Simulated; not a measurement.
Job for the program: R-wB97X-V/def2-TZVPPD on NH3 (SMILES N) with ghost functions, monomers drawn apart or pushed together. Files ending in .json are basis or fitting sets from the Basis Set Exchange.

Input:
```yaml
crystal:
  periodic: [false, false, false]
  atoms:
    - {symbol: N, position_ang: [-0.07682120, -0.11839229, -0.35457497]}
    - {symbol: H, position_ang: [0.88079986, 0.15030491, -0.54933606]}
    - {symbol: H, position_ang: [-0.65972011, 0.69039443, -0.53695089]}
    - {symbol: H, position_ang: [-0.13922695, -0.31914769, 0.63667078]}
basis:
  gaussian:
    orbitals: def2-TZVPPD.json
    ghost_atoms:
      - {symbol: N, position_ang: [-0.00854223, -0.05031668, 4.74727636]}
      - {symbol: N, position_ang: [-0.06695538, -0.18863978, 3.66699249]}
hamiltonian:
  xc: {name: wB97X-V}
scf: {lower_state_search: off}
```

### Question
What total energy does the run end on?

### Answer
-56.5640 hartree.
